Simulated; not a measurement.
Consider the isomerisation: diethylamine → `CCC(C)N`.

Calculated with an electronic-structure code (gas phase, PBE0-D4/def2-TZVP geometries, no zero-point term in ΔE). CCSD(T)/CBS is the MP2 limit (def2-TZVPP, def2-QZVPP) plus CCSD(T) − MP2 in def2-TZVPP, frozen cores. Functionals use def2-TZVPP. HSE06 is defined as in plane-wave codes. Each species was taken in one conformer, which may not be the lowest.

```tsv
level	ΔE (kcal/mol)
r2SCAN-D4	-7.8
BHLYP-D4	-7.1
HSE06	-7.2
HF/def2-SVP	-5.2
```

Problem. What does CCSD(T)/CBS give? (Estimate.)

Solution. The calculation gave: -8.4 kcal/mol. The listed levels differ from it by 0.6, 1.3, 1.2, 3.2 kcal/mol.

Largest T1 diagnostic among the species: 0.009.

In def2-TZVPP, CCSD(T) changes the Hartree–Fock value by −2.1 kcal/mol (the triples alone add −0.2 kcal/mol) and MP2 changes it by −2.7 kcal/mol. Leaving LDA and LC-ωPBE aside and taking each functional with its dispersion term where it has one, the values, not all of them listed here, spread over 1.4 kcal/mol, from B97M-V to BLYP-D4. LDA lies −0.9 kcal/mol from PBE without D4. From BLYP to BHLYP (50 % exact exchange), in def2-TZVPP and without D4, ΔE moves by −0.8 kcal/mol.

CCSD(T)/CBS has its own doubt, a few kJ/mol and more with outer-core shells, so smaller differences from it don't rank the levels.

Wall times of runs on species here (16 atoms): BLYP-D4/def2-TZVPP single point (2 runs), 2.8 to 3.4 s each; BHLYP-D4/def2-TZVPP single point (2 runs), 3.9 to 5 s each; PBE0-D4/def2-TZVP relaxation (2 runs), 24 to 31 s each; CCSD(T)/def2-TZVPP single point (2 runs), 11 to 18 min each. They ran on 4 threads of Arm Neoverse V2 or Intel Xeon Platinum 8375C. The hosts were shared, and the program was a development build.
